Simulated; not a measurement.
Ideal-gas functions of `CBO` at 600 K and 1 bar, from a frequency run at PBE0-D4/def2-TZVP.

Molar mass 43.86 g/mol, point group Cs (symmetry number 1), electronic degeneracy 1, moments of inertia 10.45, 58.46, 65.849 u Å². Harmonic wavenumbers (cm⁻¹, unscaled): 110, 386, 546, 770, 795, 929, 992, 1070, 1194, 1308, 1398, 1452, 1468, 2543, 3036, 3096, 3136, 3887.

Use S(trans) = R[1.5 ln M + 2.5 ln T − 1.1517]; rotational temperatures θ = 24.2544 K / I; S(rot) = R[ln(√π/σ · √(T³/θAθBθC)) + 1.5]; for each mode x = 1.438777 ν̃/T, S = R[x/(eˣ − 1) − ln(1 − e⁻ˣ)] and H = RT x/(eˣ − 1); 1 cm⁻¹ = 0.0119627 kJ/mol; R = 8.31446 J/(mol·K).

By hand: the entropy, in J/(mol·K).

Translation 170.5. Rotation: θ = 2.321, 0.4149, 0.3683 K, giving 101.3. Vibration, mode by mode: 19.42, 9.25, 6.64, 4.30, 4.10, 3.19, 2.83, 2.44, 1.93, 1.55, 1.31, 1.18, 1.14, 0.13, 0.05, 0.04, 0.04, 0.01, in all 59.6. Electronic 0.0. Sum 331.4 J/(mol·K).

By hand: H − E and G − E in kJ/mol, counted from the electronic energy.

Zero-point energy ½ × 28116 × 0.0119627 = 168.2; thermal vibration 20.2; translation, rotation and pV give 4 RT = 20.0. H − E = 208.4 kJ/mol, and G − E = 208.4 − 600 × 331.4/1000 = 9.6 kJ/mol.

Vibration gives 18 % of the entropy, 19.4 J/(mol·K) of it from the mode under 150 cm⁻¹: soft modes count most, and the harmonic formula is weakest for them. The sum counts one conformer and one mirror image; others add a mixing term.

Wall times of runs on this molecule (8 atoms): PBE0-D4/def2-TZVP relaxation, 9.5 s; PBE0-D4/def2-TZVP vibrational analysis, 39 s. They ran on 2 threads (processor not recorded). The program was a development build.
